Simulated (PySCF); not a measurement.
Molecule: SMILES CC=C=C=CC, C6H8.

Geometry:
| atom | x (Å) | y (Å) | z (Å) |
| --- | --- | --- | --- |
| C1 | -3.189 | -0.195 | 0.215 |
| C2 | -1.977 | 0.661 | 0.409 |
| C3 | -0.726 | 0.236 | 0.339 |
| C4 | 0.472 | -0.190 | 0.268 |
| C5 | 1.723 | -0.614 | 0.198 |
| C6 | 2.934 | 0.243 | 0.392 |
| H7 | -2.917 | -1.237 | 0.002 |
| H8 | -3.806 | 0.184 | -0.617 |
| H9 | -3.827 | -0.177 | 1.114 |
| H10 | -2.148 | 1.724 | 0.627 |
| H11 | 1.894 | -1.676 | -0.020 |
| H12 | 3.575 | 0.223 | -0.505 |
| H13 | 2.661 | 1.285 | 0.602 |
| H14 | 3.549 | -0.133 | 1.228 |

Geometry PBE0-D3(BJ)/def2-SVP throughout; GIAO in PySCF 2.14.0 with density-fitted response routines, gas phase, one conformer, non-relativistic; equivalent atoms averaged; basis pcSseg-1.

For orientation, OPBE gives these absolute shieldings σ: C3/C4 18.2, C2/C5 79.5, C1/C6 162.2, H10/H11 25.58, H7/H8/H9/H12/H13/H14 29.24 ppm.

A run gave: C3/C4 10.9, C2/C5 75.4, C1/C6 161.2, H10/H11 25.83, H7/H8/H9/H12/H13/H14 29.41 ppm (absolute shieldings σ).

Problem. Which functional was used in that run?
A. KT2
B. KT3
C. B97-2
D. BHandHLYP

Solution. C. C3/C4 tells them apart best: B97-2 gives 10.9, KT3 gives 20.7, BHandHLYP gives 4.1, KT2 gives 20.2 ppm.

Wall time of the runs with 14 atoms in the input: BHandHLYP/pcSseg-1 NMR shielding, 11 s; B97-2/pcSseg-1 NMR shielding, 11 s; KT3/pcSseg-1 NMR shielding, 12 s; KT2/pcSseg-1 NMR shielding, 12 s; OPBE/pcSseg-1 NMR shielding, 13 s. They ran on one thread (processor not recorded). Each time covers all that its run computed.
